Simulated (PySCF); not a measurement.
These are PySCF 2.14.0 with PBE0-D4/def2-TZVP values and carry that method's errors. Gas-phase values, no solvent. Excitations are Tamm–Dancoff values on a coarser integration grid. The basis has no diffuse functions, so Rydberg states are missing or too high.

Reference species (SMILES): `ClB(Cl)Cl` (neutral, multiplicity 1).

```yaml
HOMO: -9.09 eV
S1 excitation (TDA): 5.72 eV
T1 excitation (TDA): 5.52 eV
```

Changed species: `CB(Cl)Cl` (1 of 3 Cl replaced by CH3; the reference has 0 of 3 Cl replaced by CH3).

**Question.** What does the change do to the HOMO, S1 excitation (TDA) and T1 excitation (TDA)?

**Answer.** the HOMO increases by 0.15 eV, to -8.94 eV; the S1 excitation (TDA) rises by 0.31 eV, to 6.03 eV; the T1 excitation (TDA) rises by 0.24 eV, to 5.76 eV.
